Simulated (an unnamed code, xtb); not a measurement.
C3H2ClF: which of two isomers lies lower

Structure a is `FC1(Cl)C=C1`, a singlet and structure b is `C#C[C@H](F)Cl`, a singlet. Both are isolated molecules in the gas phase, relaxed with r2SCAN-D4/def2-SVP.

a (Å):

```yaml
atoms:
  - { symbol: C, position_ang: [-0.4010, 0.0803, -2.1980] }
  - { symbol: C, position_ang: [0.0698, -0.8984, -3.1619] }
  - { symbol: C, position_ang: [-0.7486, -1.3294, -2.2208] }
  - { symbol: Cl, position_ang: [0.6722, 0.7802, -0.9441] }
  - { symbol: F, position_ang: [-1.3061, 1.0382, -2.5464] }
  - { symbol: H, position_ang: [0.6862, -1.1069, -4.0362] }
  - { symbol: H, position_ang: [-1.2953, -2.1506, -1.7577] }
```

b (Å):

```xyz
7

C    -2.0007   -0.2027   -2.8442
C    -0.8379   -0.3972   -2.5597
C     0.5641   -0.5817   -2.2272
Cl    0.7488   -1.8876   -0.9916
F     1.2907   -0.9085   -3.3291
H    -3.0340   -0.0435   -3.0949
H     1.0004    0.3229   -1.7737
```

Quicker runs give these differences E(b) − E(a): GFN2-xTB −9.9 kcal/mol; HF/STO-3G −11.5 kcal/mol (at GFN2-xTB geometries); r2SCAN-D4/def2-SVP//GFN2-xTB −1.6 kcal/mol.

**Question.** Estimate E(b) − E(a) at the level CCSD(T)/def2-SVP + ΔMP2/def2-TZVPP.

**Answer.** Calculated at CCSD(T)/def2-SVP + ΔMP2/def2-TZVPP: E(b) − E(a) = −9.7 kcal/mol, so structure b lies lower.

The same difference at several levels:

| level | geometry | E(b) − E(a) (kcal/mol) | departure from the last row (kcal/mol) | job, with rough time for the two |
| --- | --- | --- | --- | --- |
| GFN2-xTB | GFN2-xTB | −9.9 | −0.1 | optimisation |
| HF/STO-3G | GFN2-xTB | −11.5 | −1.8 | single point, 0.36 s |
| r2SCAN-D4/def2-SVP//GFN2-xTB | GFN2-xTB | −1.6 | +8.1 | single point, 2.1 s |
| r2SCAN-D4/def2-SVP | r2SCAN-D4/def2-SVP | −1.5 | +8.2 | optimisation, 32 s |
| HF/def2-SVP | r2SCAN-D4/def2-SVP | −9.5 | +0.2 | part of the CCSD(T) run |
| MP2/def2-SVP | r2SCAN-D4/def2-SVP | −7.0 | +2.8 | part of the CCSD(T) run |
| CCSD(T)/def2-SVP | r2SCAN-D4/def2-SVP | −7.6 | +2.2 | single point |
| CCSD(T)/def2-SVP + ΔMP2/def2-TZVPP | r2SCAN-D4/def2-SVP | −9.7 |  | single point, 15 s |

As drawn, b has 1 C≡C in place of 1 C–C, 1 C=C. Structure a has a 3-membered ring, b no ring.

The levels shown agree on the order. The largest departure from CCSD(T)/def2-SVP + ΔMP2/def2-TZVPP is that of r2SCAN-D4/def2-SVP, 8.2 kcal/mol. The last row adds to CCSD(T) the change of the MP2 difference between the two basis sets, here −2.2 kcal/mol.

With harmonic frequencies from r2SCAN-D4/def2-SVP (ideal gas, rigid rotor, one conformer each, 298.15 K, 1 atm): on the last row, ΔE + ΔZPE = −9.5, ΔH = −9.2, ΔG = −10.1 kcal/mol.

The correlated steps freeze 9 core orbitals. Mirror images aren't counted in ΔG. Run with the unnamed code, xtb 6.7.1; the last row on 2 threads of Intel(R) Xeon(R) Processor @ 2.70GHz on a shared host.
